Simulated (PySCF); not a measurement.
Species: C₄H₁₀S₂ (charge +1 and doublet state).
Structure used (GFN2-xTB), in Å, numbered top down from 1:
```xyz
16
C4H10S2 angstrom
C     -2.219    0.445   -0.028
C     -1.401   -0.751   -0.488
C     -0.587   -1.360    0.647
S      0.637   -0.206    1.340
S      1.879    0.036   -0.233
C      3.081    1.196    0.441
H     -2.908    0.162    0.764
H     -1.577    1.242    0.347
H     -2.804    0.835   -0.855
H     -0.735   -0.467   -1.308
H     -2.070   -1.528   -0.862
H     -0.053   -2.255    0.327
H     -1.226   -1.605    1.496
H      2.604    2.150    0.648
H      3.843    1.325   -0.323
H      3.529    0.791    1.345
```

The species is `CCC[S+]SC` [radical] (charge +1).

Method: PySCF 2.14.0, UKS B3LYP, pcH-1 on C H S, non-relativistic, mean-field spin-orbit, GIAO. One conformer (not necessarily the lowest) at the GFN2-xTB geometry, without solvent, vibrations or thermal averaging. The geometry wasn't refined by DFT: couplings that depend on bond lengths, twists or pyramidal angles can differ widely from those at the functional's own minimum, by a factor of two or more for some ions and for spin on atoms past the first row.

Output of the driver script. The program numbers atoms from 0.

```
UKS, coarse grid
  cycle   1  E = -954.52292742  |g| = 3.59e-01
  cycle   2  E = -954.48284557  |g| = 4.24e-01
  cycle   3  E = -954.57627574  |g| = 5.86e-02
  cycle   4  E = -954.57763492  |g| = 3.29e-02
  cycle   5  E = -954.57816741  |g| = 1.14e-02
  cycle   6  E = -954.57823536  |g| = 4.63e-03
  cycle   7  E = -954.57824715  |g| = 1.10e-03
  cycle   8  E = -954.57824744  |g| = 4.33e-04
UKS, final grid
  cycle   1  E = -954.57829351  |g| = 6.10e-04
  cycle   2  E = -954.57829315  |g| = 1.04e-03
  cycle   3  E = -954.57829370  |g| = 1.42e-04
  cycle   4  E = -954.57829371  |g| = 3.02e-05
  cycle   5  E = -954.57829371  |g| = 1.16e-05
E = -954.57829371 Eh   <S^2> = 0.7530 (exact 0.7500)
g shifts (ppm)      1          2          3
  rmc          -259       -259       -259
  gc             -9         47         51
  oz_so        -112      19008      38043
  total        -380      18797      37836
hyperfine (MHz)  atom isotope    a_iso     a_fc   dipolar eigenvalues
    0   13C       0.99       0.99     -1.00     -0.19      1.20
    1   13C       7.23       7.23     -2.73     -1.95      4.68
    2   13C      -7.17      -7.17     -1.54     -0.74      2.28
    3   33S      20.08      20.08    -55.16    -52.11    107.27
    4   33S      19.90      19.90    -53.11    -50.20    103.31
    5   13C      -8.18      -8.18     -1.32     -0.38      1.70
    6    1H       1.66       1.66     -1.32     -0.89      2.20
    7    1H       4.70       4.70     -2.93     -1.90      4.83
    8    1H      -0.61      -0.61     -1.03     -0.87      1.90
    9    1H       0.82       0.82     -3.19     -0.38      3.57
   10    1H      -2.55      -2.55     -1.78     -1.19      2.96
   11    1H      34.76      34.76     -3.14     -1.44      4.58
   12    1H      -0.48      -0.48     -2.76     -2.21      4.97
   13    1H      43.42      43.42     -2.92     -1.64      4.55
   14    1H      -1.15      -1.15     -2.63     -2.15      4.78
   15    1H      37.81      37.81     -3.09     -1.35      4.44
```

The run flagged its g tensor. What set off the flag, and which results does it touch?

The largest g shift is +0.038, past the limit of 0.03 at which the run flags a species of elements up to argon. The orbital-Zeeman/spin–orbit term is second order, a sum of spin–orbit matrix elements over excitation energies, so it grows and becomes less reliable as an excited state comes close; a shift of this size calls for a check with another method. The contact and dipolar couplings don't rest on that expansion, but they belong to the state that the SCF found, and a close-lying state with the spin in another orbital would have other couplings; no stability test was run. The run left out the spin–orbit part of the hyperfine coupling.

Where is the spin in this solution (atoms counted from 1)?

The largest Mulliken spin populations are on S4 (+0.50) and S5 (+0.47). The unrestricted determinant has ⟨S²⟩ = 0.7530 (exact 0.7500), so spin contamination is small. The SMILES `CCC[S+]SC` draws the unpaired electron on S4, whose computed spin population is only +0.50.

Average a_iso over equivalent nuclei, turn it into first-order splittings with g = 2.0023, and give the multiplets for abundant isotopes (0.05 mT or more).

```
nuclei (from 1)  isotope    I         position  a_iso (MHz)  |a| (mT)      splits into
    H14/H15/H16       1H  1/2  2 bonds from S5         26.7      0.95  1:3:3:1 quartet
        H12/H13       1H  1/2  2 bonds from S4         17.1      0.61    1:2:1 triplet
       H7/H8/H9       1H  1/2  4 bonds from S4          1.9      0.07  1:3:3:1 quartet
```

Nuclei that the bonding pattern makes equivalent are averaged, as if the motion that swaps them (rotation, inversion, ring flip) were fast. The three 1H nuclei of mean +26.7 MHz run from -1.1 to 43.4 MHz in the frozen geometry. The three 1H nuclei of mean +1.9 MHz run from -0.6 to 4.7 MHz in the frozen geometry. The 1H value of +17.1 MHz is a mean of couplings from -0.5 to 34.8 MHz in this one geometry, not an average over conformers. Main spin sites, with 60 % or more of the largest population: S4, S5; positions count bonds from the nearest.

Timing: the PySCF run behind this (16 atoms in its input) needed 44 s on one thread of Intel Xeon 6975P-C, with a peak memory of 1 GiB. The host was shared with other jobs.
